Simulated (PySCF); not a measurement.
# C3H4O2 (β–Propiolactone): the cost of one run

The runs use PySCF 2.14.0, with density-fitted response routines of our own; the level of theory stands in each step. All values are computed, except where a source is named. Atoms count from 0, in the outputs and in this text.

### Step 1. The molecule as given

9 atoms, charge 0, multiplicity 1; geometry from: MMFF94s. The atoms were then displaced at random by about 0.03 Å, so the start is not that level's minimum.

Bonds of the start (Å): O0–C1 1.29, C1–C2 1.57, C2–C3 1.40, C3–O4 1.40, O4–C1 1.36, C2–H5 1.12, C2–H6 1.08, C3–H7 1.13, C3–H8 1.21.

### Step 2. Optimising the geometry at PBE0-D3(BJ)/def2-SVP

Job settings and geometry (Å):

```
{"job": {"xc": "PBE0", "basis": "def2-SVP", "d3": "d3bj", "grid": 1, "shake": 0.03, "kind": "geom"}, "charge": 0, "multiplicity": 1}
O      2.362380    -0.648330    -0.166320
C      1.087790    -0.422720    -0.128640
C      0.071270     0.729630     0.171170
C     -0.821840    -0.322720    -0.089480
O      0.105910    -1.329130    -0.385750
H      0.175820     1.108570     1.219330
H      0.197540     1.557270    -0.513300
H     -1.506460    -0.137330    -0.969590
H     -1.539660    -0.604680     0.836930
```

Started as:

```bash
> OMP_NUM_THREADS=1 python probes_run.py task.json out
```

The driver reads the jobs from task.json and runs them one after another.

**Question.** How long does this first job take on 1 thread of Arm Neoverse V1, shared host, and how much memory does it need?

About 16 s, with a peak of 0.37 GiB.
